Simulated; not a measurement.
Consider the substitution at a C–O bond: `C=C1C=C1O` + CH₃OH → `C=C1C=C1OC` + H₂O.

Calculated with an electronic-structure code (gas phase, PBE0-D4/def2-TZVP geometries, no zero-point term in ΔE). CCSD(T)/CBS adds triple-zeta CCSD(T) − MP2 to the extrapolated MP2 energy (def2 sets, frozen cores). This one scheme is used for every species. Functionals use def2-TZVPP. Each species was taken in one conformer, which may not be the lowest.

`C=C1C=C1O`:

```xyz
9

C    -1.230   -0.743    0.801
C    -0.120   -0.157    0.365
C     1.225    0.346    0.545
C     0.668    0.463   -0.639
O     0.797    0.881   -1.881
H    -2.072   -0.897    0.140
H    -1.316   -1.078    1.826
H     2.061    0.498    1.206
H    -0.014    0.688   -2.364
```

CH₃OH:

Z-matrix (Å, degrees):
```
C
O 1 1.409
H 1 1.097 2 112.4
H 1 1.090 2 107.0 3 -118.5
H 1 1.097 2 112.4 3 123.0
H 2 0.959 1 108.5 3 -61.6
```

`C=C1C=C1OC`:

Z-matrix (Å, degrees):
```
C
O 1 1.430
H 1 1.091 2 110.4
H 1 1.088 2 106.1 3 -119.2
H 1 1.091 2 110.4 3 121.7
C 2 1.308 1 114.6 3 -58.9
C 6 1.421 2 149.1 1 0.6
C 6 1.317 2 147.3 1 -179.7
C 7 1.330 6 152.9 2 -0.2
H 8 1.076 6 150.3 2 0.1
H 9 1.082 7 120.8 6 0.1
H 9 1.082 7 120.9 6 -180.0
```

H₂O:

Cartesian coordinates in Å:
```
O -0.294 0.100 0.235
H -0.288 0.097 -0.725
H 0.582 -0.197 0.490
```

```tsv
level	ΔE (kJ/mol)
PBE0-D4	-12.1
CCSD/CBS(def2)	-16.1
```

Question: What does CCSD(T)/CBS give? (Best estimate.)

Answer: The calculation gave: -18.0 kJ/mol. The listed levels differ from it by 5.9, 1.9 kJ/mol.

Largest T1 diagnostic among the species: 0.013.

In def2-TZVPP, CCSD(T) changes the Hartree–Fock value by −8.1 kJ/mol (the triples alone add −1.9 kJ/mol) and MP2 changes it by −10.5 kJ/mol. The D4 term adds −5.8 kJ/mol with B3LYP and −3.5 kJ/mol with PBE0; it sums over pairs of atoms, weighted by their polarisabilities, and B3LYP, whose exchange is more repulsive, gets the larger term.

B3LYP here is the variant with VWN-RPA as its local correlation; programs differ in this.

CCSD(T)/CBS has its own doubt, a few kJ/mol and more with outer-core shells, so smaller differences from it don't rank the levels.

Wall-clock times of runs on species here (3 to 12 atoms): PBE0-D4/def2-TZVPP single point (4 runs), 0.2 to 3 s each on 2 to 4 threads; PBE0-D4/def2-TZVP relaxation (4 runs), 0.8 to 27 s each on 2 to 4 threads; PBE0-D4/def2-TZVP vibrational analysis (3 runs), 0.8 s to 1.9 min each on 2 threads; CCSD(T)/def2-TZVPP single point (4 runs), 0.3 s to 3.8 min each on 2 to 4 threads. They ran on Arm Neoverse V1 or Arm Neoverse V2 (where recorded). Some hosts were shared with other jobs. The program was a development build.
